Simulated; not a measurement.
# singlet [SiH3]+: levels of theory compared

Wanted: a comparison of 6 runs (B2PLYP/3-21G, CAM-B3LYP/3-21G, wB97M-V/3-21G, wB97X/6-31G*, CCSD/3-21G, CCSD/6-31G*) of singlet [SiH3]+. 

The results are computed with an electronic-structure code.

53 further runs of the same task are left out: 53 set aside as unsound or not needed.

### 1 The system as given

The species is [SiH3]+ (4 atoms), meant as a singlet with charge +1. As SMILES of the parent species, `[SiH3]`. The shape is that of a PBE0-D4/def2-TZVP optimisation. That shape belongs to the parent species and isn't relaxed for this state.

Bond lengths: Si1–H2 1.486 Å, Si1–H3 1.486 Å, Si1–H4 1.486 Å. Angles: H2–Si1–H3 111.2°, H2–Si1–H4 111.2°, H3–Si1–H4 111.2°.

### 2 A single-point energy at B2PLYP/3-21G (run 1)

Input file input.yaml:

```yaml
crystal:
  periodic: [false, false, false]
  atoms:
    - {symbol: Si, position_ang: [0.293780, -0.026900, -0.164030]}
    - {symbol: H, position_ang: [0.559150, 0.665300, 1.123900]}
    - {symbol: H, position_ang: [-0.224040, -1.401650, 0.060130]}
    - {symbol: H, position_ang: [-0.628890, 0.763250, -1.019990]}
basis:
  gaussian:
    orbitals: 3-21G.json
accuracy: high
correlation:
  frozen_orbitals: {H: 0, Si: 5}
hamiltonian:
  xc: {name: B2PLYP}
total_charge: 1
```

The basis set 3-21G is read from a file made from the Basis Set Exchange's data (not shown).

Command:

```sh
$ dft run input.yaml --threads 1 --pin off --max-ram 3480MiB --events-out events.jsonl --progress --plain --runs-dir runs
```

The log of the run:

```text
Warning: RAYON_NUM_THREADS=1 ignored (pool sized by the plan → 1); use --threads N
Functional definition: B2PLYP
  name "B2PLYP"
  parameter a = 0.53
  parameter c = 0.27
  exchange = (1 - a)*b88_x + a*exact_x
  correlation = (1 - c)*lyp_c + c*(mp2_os + mp2_ss)
377 factors; integrals over basis functions are off by at most 3.0e-9 eV
mean field evaluation 1: about -7869.1590 eV, gradient 5.5e0 eV
mean field evaluation 2: about -7869.1476 eV, gradient 5.5e0 eV
mean field evaluation 4: about -7869.2922 eV, gradient 2.2e-1 eV
mean field evaluation 8: about -7869.2923 eV, gradient 2.1e-4 eV
mean field evaluation 16: about -7869.2923 eV, gradient 5.5e-8 eV
mean field -7869.29228516 eV, -289.1911574816 hartree, gradient 5.5e-8 eV, S^2 0.000000; 0 other end points of the search recorded, 0 dependent functions left out
5 core orbitals not correlated: weight in the atoms' cores, before any rotation towards them, 1.000 or more for the frozen orbitals, at most 0.000 for the correlated occupied ones
reference -7869.29230361 eV, -289.1911581599 hartree; 3, 3 occupied and 11, 11 virtual orbitals, 377 factors
second order -1.76040953 eV of doubles, -0.00000000 eV of singles
Total energy: -7869.76761419 eV, -289.2086255014 hartree
```

Run time: 0.91 s. Hardware: 1 thread of Arm Neoverse V1, shared host.

### 3 The energy at CAM-B3LYP/3-21G (run 2)

Input file job.yaml:

```yaml
crystal:
  periodic: [false, false, false]
  atoms:
    - {symbol: Si, position_ang: [0.293780, -0.026900, -0.164030]}
    - {symbol: H, position_ang: [0.559150, 0.665300, 1.123900]}
    - {symbol: H, position_ang: [-0.224040, -1.401650, 0.060130]}
    - {symbol: H, position_ang: [-0.628890, 0.763250, -1.019990]}
basis:
  gaussian:
    orbitals: 3-21G.json
total_charge: 1
hamiltonian:
  xc: {name: CAM-B3LYP}
accuracy: high
```

The basis set 3-21G is read from a file made from the Basis Set Exchange's data (not shown).

Command:

```sh
$ dft run job.yaml --threads 1 --pin off --max-ram 3480MiB --events-out events.jsonl --progress --plain --runs-dir runs
```

The log of the run:

```text
Warning: RAYON_NUM_THREADS=1 ignored (pool sized by the plan → 1); use --threads N
Functional definition: CAM-B3LYP
  name "CAM-B3LYP"
  parameter alpha = 0.19
  parameter beta = 0.46
  parameter omega = 0.33/bohr
  parameter ac = 0.81
  exchange = (1 - alpha - beta)*b88_x + beta*b88_x_sr(omega) + alpha*exact_x + beta*exact_x_lr(omega)
  correlation = (1 - ac)*vwn5_c + ac*lyp_c
377 factors; integrals over basis functions are off by at most 3.0e-9 eV
163 factors; integrals over basis functions are off by at most 1.8e-9 eV
mean field evaluation 1: about -7873.3780 eV, gradient 5.9e0 eV
mean field evaluation 2: about -7873.5353 eV, gradient 1.1e0 eV
mean field evaluation 4: about -7873.5244 eV, gradient 2.7e-1 eV
mean field evaluation 8: about -7873.5247 eV, gradient 3.0e-4 eV
mean field evaluation 16: about -7873.5247 eV, gradient 1.1e-8 eV
mean field -7873.52465502 eV, -289.3466942054 hartree, gradient 1.1e-8 eV, S^2 0.000000; 0 other end points of the search recorded, 0 dependent functions left out
reference -7873.52466904 eV, -289.3466947205 hartree; 8, 8 occupied and 11, 11 virtual orbitals, 377 factors
Total energy: -7873.52466904 eV, -289.3466947205 hartree
```

Wall time 0.74 s (1 thread of Arm Neoverse V1, shared host).

### 4 A single-point energy at wB97M-V/3-21G (run 3)

Input file in.yaml:

```yaml
crystal:
  periodic: [false, false, false]
  atoms:
    - symbol: Si
      position_ang: [0.293780, -0.026900, -0.164030]
    - symbol: H
      position_ang: [0.559150, 0.665300, 1.123900]
    - symbol: H
      position_ang: [-0.224040, -1.401650, 0.060130]
    - symbol: H
      position_ang: [-0.628890, 0.763250, -1.019990]
basis:
  gaussian: {orbitals: 3-21G.json}
total_charge: 1
magnetization: {spin_polarized: false}
hamiltonian: {xc: {name: wB97M-V}}
accuracy: high
```

The basis set 3-21G is read from a file made from the Basis Set Exchange's data (not shown).

Command:

```sh
$ dft run in.yaml --threads 1 --pin off --max-ram 3480MiB --events-out events.jsonl --progress --plain --runs-dir runs
```

The log of the run, shortened:

```text
Warning: RAYON_NUM_THREADS=1 ignored (pool sized by the plan → 1); use --threads N
Functional definition: wB97M-V
  name "wB97M-V"
[...]
  gx(w, u) = 1 - cx + cx01*u + cx10*w
  gss(w, u) = css00 + css04*u^4 + css10*w + css20*w^2 + css43*w^4*u^3
  gos(w, u) = cos00 + cos10*w + (cos20 + cos21*u)*w^2 + (cos60 + cos61*u)*w^6
[...]
      + integral(e_c_pw_mod_opposite_spin*gos(b97_w_opposite, b97_u_opposite)) + vv10(b, c)
377 factors; integrals over basis functions are off by at most 3.0e-9 eV
155 factors; integrals over basis functions are off by at most 2.5e-9 eV
[...]
mean field -7872.82793166 eV, -289.3210900941 hartree, gradient 6.1e-8 eV, S^2 0.000000; 0 other end points of the search recorded, 0 dependent functions left out
reference -7872.82793473 eV, -289.3210902071 hartree; 8, 8 occupied and 11, 11 virtual orbitals, 377 factors
Total energy: -7872.82793473 eV, -289.3210902071 hartree
```

Run time: 7.8 s. Hardware: 1 thread of Arm Neoverse V1, shared host; peak memory 0.2 GiB.

Runs 4 to 5 aren't shown in full; the table further down has their settings and results.

### 5 The energy at CCSD/6-31G(d) (spherical functions) (run 6)

input.yaml: that of step 2 with these lines changed.

```diff
@@ -9,8 +9,9 @@
   gaussian:
-    orbitals: 3-21G.json
+    orbitals: 6-31G_st_-spherical.json
+correlation:
+  method: ccsd
+  frozen_orbitals: {H: 0, Si: 5}
 accuracy: high
-correlation:
-  frozen_orbitals: {H: 0, Si: 5}
-hamiltonian:
-  xc: {name: B2PLYP}
+scf:
+  omitted_lower_state_checks: [cluster_reference, increment]
 total_charge: 1
```

The basis set 6-31G* is read from a file made from the Basis Set Exchange's data (not shown).

Command:

```sh
$ dft run input.yaml --threads 1 --pin off --max-ram 3480MiB --events-out events.jsonl --progress --plain --runs-dir runs
```

The log of the run:

```text
Warning: RAYON_NUM_THREADS=1 ignored (pool sized by the plan → 1); use --threads N
[... 11 lines left out ...]
5 core orbitals not correlated: weight in the atoms' cores, before any rotation towards them, 1.000 or more for the frozen orbitals, at most 0.000 for the correlated occupied ones
[... 20 lines left out ...]
Total energy: -7901.73937703 eV, -290.3835661146 hartree
Checks for a lower state left out: cluster_reference, increment
```

Run time: 0.24 s. Hardware: 1 thread of Arm Neoverse V1, shared host.

### 6 All runs side by side

| run | level | frozen core orbitals | energy (Eh) | wall time |
| --- | --- | --- | --- | --- |
| 1 | B2PLYP/3-21G | 5 | -289.208626 | 0.91 s |
| 2 | CAM-B3LYP/3-21G | – | -289.346695 | 0.74 s |
| 3 | wB97M-V/3-21G | – | -289.321090 | 7.8 s |
| 4 | wB97X/6-31G* (spherical functions) | – | -290.873881 | 3.9 s |
| 5 | CCSD/3-21G | 5 | -288.839191 | 0.18 s |
| 6 | CCSD/6-31G* (spherical functions) | 5 | -290.383566 | 0.24 s |

### 7 Results

| quantity | value |
| --- | --- |
| run 6: total energy | -290.38357 Eh |
| run 6: correlation energy (5 core orbitals frozen) | -87.5 mEh |
| run 6: T1 diagnostic | 0.013 |

In words: Totals of different functionals can't be ranked against each other. All runs together took 14 s, the longest 7.8 s.
